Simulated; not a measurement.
A run for the program: U-wB97M-V/def2-TZVPP on CCl, 2S+1 = 2, a spin state set in the input, which need not be the lowest, a point of a bond scan (R = 1.651 Å).

Input:
```yaml
crystal:
  periodic: [false, false, false]
  atoms:
    - {symbol: C, position_ang: [0.00000000, 0.00000000, 0.00000000]}
    - {symbol: Cl, position_ang: [0.00000000, 0.00000000, 1.65131200]}
basis:
  gaussian:
    orbitals: def2-TZVPP
    pivot_positions_ang: [[0.00000000, 0.00000000, 0.00000000], [0.00000000, 0.00000000, 1.65131200]]
hamiltonian:
  xc: {name: wB97M-V}
magnetization: {spin_polarized: true, initial_magnetization: 1}
output: {forces: true, orbitals: {seedname: ./end}}
```

The log:

```
WARN dft: RAYON_NUM_THREADS=1 ignored (pool sized by the plan → 1); use --threads N
Functional definition: wB97M-V
integrals: 0.02 GiB planned
490 factors; their error is unknown
integrals: 0.05 GiB planned
83 factors; integrals over basis functions are off by at most 3.5e-5 eV
mean field: 0.28 GiB planned
mean field evaluation 1: about -13554.4219 eV, gradient 6.9e0 eV
mean field evaluation 2: about -13554.6343 eV, gradient 4.9e0 eV
mean field evaluation 4: about -13554.7672 eV, gradient 4.5e-1 eV
mean field evaluation 8: about -13554.7897 eV, gradient 3.5e-2 eV
mean field evaluation 16: about -13554.7897 eV, gradient 6.9e-5 eV
mean field -13554.78969732 eV, -498.1293336099 hartree, gradient 6.9e-5 eV, S^2 0.753883; 0 other end points of the search recorded, 0 dependent functions left out
the calculation of the forces begins
reference -13554.78972519 eV, -498.1293346341 hartree; 12, 11 occupied and 61, 62 virtual orbitals, 490 factors
Total energy: -13554.78972519 eV, -498.1293346341 hartree
Atom 0 at     0.000000     0.000000     0.000000 Å, force     0.000000    -0.000000     0.209848 eV/Å
Atom 1 at     0.000000     0.000000     1.651312 Å, force     0.000000     0.000000    -0.209848 eV/Å
Dipole moment:     0.000000    -0.000000     0.320689 e Å
```

The run converged.

Cost: roughly 4 core-seconds.
